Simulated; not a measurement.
CdGa2Te4 (I-4, No. 82), treated with PBE0 (PAW).

Run with plane-wave cutoff 460 eV, 6×6×6 k mesh, Fermi–Dirac smearing 0.01 eV, scalar-relativistic PAW data made under PBE.

Cell (measured lattice):

```
CELL_PARAMETERS angstrom
     -3.04650     3.04650     5.90500
      3.04650    -3.04650     5.90500
      3.04650     3.04650    -5.90500
ATOMIC_POSITIONS crystal
  Cd 0.00000 0.00000 0.00000
  Ga 0.75000 0.25000 0.50000
  Ga 0.50000 0.50000 0.00000
  Te 0.39500 0.40500 0.53000
  Te 0.59500 0.12500 0.99000
  Te 0.87500 0.86500 0.47000
  Te 0.13500 0.60500 0.01000
```

### Question
Estimate the band gap that the calculation returns.

### Answer

- band gap: 2.79 eV (on the SCF k mesh)

Note: cell and atoms aren't relaxed at this level (largest force component 0.36 eV/Å, pressure 3.0 GPa).

Spin–orbit coupling is not included; with these elements it can move the gap by several tenths of an eV or more.

The computed numbers hold no vibrational or temperature effects.
